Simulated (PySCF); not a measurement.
Fill in the blanks.

Species: ethoxyacetaldehyde, C₄H₈O₂.
SMILES: `CCOCC=O`

Conformer (atom-mapped SMILES and torsion angles): `[CH3:1][CH2:2][O:3][CH2:4][CH:5]=[O:6]`: C1–C2–O3–C4 178°, C2–O3–C4–C5 -77°, O3–C4–C5–O6 163°.

```json
{"property": "point group", "level": "PBE0-D3(BJ)/def2-SVP", "value": "?"}
{"property": "rotational constants A, B, C", "level": "PBE0-D3(BJ)/def2-SVP", "value": "?"}
{"property": "dipole moment", "level": "PBE0/def2-SVPD", "value": "2.37 D"}
{"property": "HOMO energy", "level": "PBE0/def2-SVPD", "value": "?"}
{"property": "LUMO energy", "level": "PBE0/def2-SVPD", "value": "?"}
{"property": "lowest singlet excitation", "level": "TDDFT PBE0/def2-SVPD", "value": "4.09 eV (303 nm, f = 0.000)"}
{"property": "strongest line among the 6 lowest singlet transitions", "level": "TDDFT PBE0/def2-SVPD", "value": "?"}
{"property": "static isotropic polarisability", "level": "PBE0/def2-SVPD", "value": "?"}
{"property": "electronic spatial extent ⟨r²⟩ about the centre of nuclear charge", "level": "PBE0/def2-SVPD", "value": "?"}
```

The electronic properties come from PySCF, for the isolated species, density fitting. Isolated species at its PBE0-D3(BJ)/def2-SVP geometry (one conformer only).

(1) What is the electronic spatial extent ⟨r²⟩ about the centre of nuclear charge?

(2) What is the HOMO energy?

(3) The LUMO energy?

(4) The strongest line among the 6 lowest singlet transitions?

(5) Give the point group.

(6) The rotational constants A, B, C?

(7) What is the static isotropic polarisability?

Results:

(1) 799 bohr².

(2) -7.38 eV.

(3) -1.10 eV.

(4) S5 at 7.40 eV (167 nm, f = 0.068).

(5) C1.

(6) 11.180, 1.598, 1.506 GHz.

(7) 58.5 au.

The polarisability is 8.67 Å³ as a volume (1 au = 0.148185 Å³), or 1.22 au for each of the 48 electrons. In wavenumbers S1 is 33000 cm⁻¹ (1 eV = 8065.54 cm⁻¹). The principal polarisabilities are 50.7, 54.1 and 70.7 au; their mean is the isotropic value.

Wall-clock times with 14 atoms in the input: TDDFT PBE0/def2-SVPD, 26 s; PBE0-D3(BJ)/def2-SVP geometry optimisation, 38 s. They ran on one thread of Intel Xeon at 2.6 GHz. This isn't a like-for-like benchmark. The hosts were shared with other jobs, which can slow a run.
